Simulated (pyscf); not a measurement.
9 organic steps of one kind (insertion, closed-shell): barrier in kJ/mol, from the separated reactants or the lowest minimum found. Single points on ωB97X-D3(BJ)/def2-SVP structures (PySCF, gas phase). Functionals in def2-TZVP; the last column is ωB97M-D3(BJ)/def2-TZVP. Rows were drawn at random from the steps of this kind and element class whose saddle was verified and whose references are stable.

| step | PBE | M06-2X | B3LYP-D3(BJ) | ωB97M-D3(BJ) |
|---|---|---|---|---|
| C⁻≡N⁺–CH₃ + H₂ → H₂C=N–CH₃ | 197.6 | 264.2 | 234.5 | 251.9 |
| H₃C–C(F)(F)–F + F–C:–F [singlet] → H₃C–C(F)(F)–C(F)(F)–F | 194.7 | 252.2 | 231.3 | 246.7 |
| F–CH₂–F + F–C:–F [singlet] → F–CH(F)–CH(F)–F | 103.9 | 159.1 | 141.0 | 166.0 |
| F–C:–F [singlet] + H₂ → F–CH₂–F | 91.4 | 134.3 | 117.4 | 132.8 |
| H₃C–CH₂–Cl + F–C:–F [singlet] → F–CH(F)–CH₂–CH₂–Cl | 240.8 | 265.9 | 270.3 | 279.1 |
| H₃C–CH(Cl)–Cl + F–C:–F [singlet] → F–CH(F)–CH₂–CH(Cl)–Cl | 252.2 | 276.2 | 283.0 | 292.1 |
| H₃C–Br + F–C:–F [singlet] → F–CH(F)–CH₂–Br | 102.5 | 149.1 | 133.1 | 160.1 |
| Cl–CH₂–CH₂–Cl + F–C:–F [singlet] → F–CH(F)–CH(Cl)–CH₂–Cl | 100.1 | 149.1 | 130.0 | 160.3 |
| H₃C–CH₂–Br + F–C:–F [singlet] -> F–CH(F)–CH₂–CH₂–Br | 241.0 | 266.1 | 270.4 | 279.7 |

Differences from the last column (kJ/mol): PBE: mean -49.4, median -52.0, mean size 49.4, lower in 9 of 9; M06-2X: mean -5.9, median -11.0, mean size 10.1, lower in 6 of 9; B3LYP-D3(BJ): mean -17.5, median -15.4, mean size 17.5, lower in 9 of 9. PBE is closest for row 5 (38.3 kJ/mol apart) and farthest for row 3 (62.2 kJ/mol). PBE, r²SCAN and M06-2X carry no added dispersion term. The last column is a level with limits of its own. Each barrier is that of the saddle found, which need not be the lowest: rows 5, 6 and 9 are CF₂ insertions into C–H bonds like rows 3, 7 and 8 but lie far higher, so a lower route probably exists for them, and their heights shouldn't be read as an effect of the substituents. Elements up to Kr have no core potential and no relativistic terms here.
